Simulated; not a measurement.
For hcp Li (model structure), PBE (plane waves, PAW) gives:

- lattice parameter a = 3.058 Å
- lattice parameter c = 5.001 Å

Task: What does r²SCAN (PAW) give for the same quantities?

Result: 
- lattice constant a: 3.096 Å (grows by 1.2 %)
- lattice parameter c: 5.060 Å (rises by 1.2 %)

Changes are worked out from the printed values.

Unless a cell is named, each level is at its own relaxed cell (PBE 20.25, r²SCAN 21.00 Å³/atom).

The program's density-functional and Hartree–Fock values are scalar-relativistic unless marked +SOC, with PAW data made under PBE.

A model structure was made by putting elements into a prototype or built by hand; it is no filed structure, need not be a known phase, and can be a saddle point held by its symmetry.
